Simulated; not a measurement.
**fcc Cu**

Computed with PBE (PAW).

Numerical settings: plane-wave cutoff 500 eV, 16×22×1 k mesh (along the axes of the cell as run), Fermi–Dirac smearing 0.1 eV, scalar-relativistic PAW data made under PBE.

Cell: relaxed at this level.

| Quantity | Result |
|---|---|
| surface energy of the (110) face | 1.57 J/m² |
| work function of the (110) face | 4.44 eV |

The slab of 12 atoms is relaxed and unreconstructed.

Computing time: about 40 core-minutes (a rough figure).

The program is an electronic-structure code.
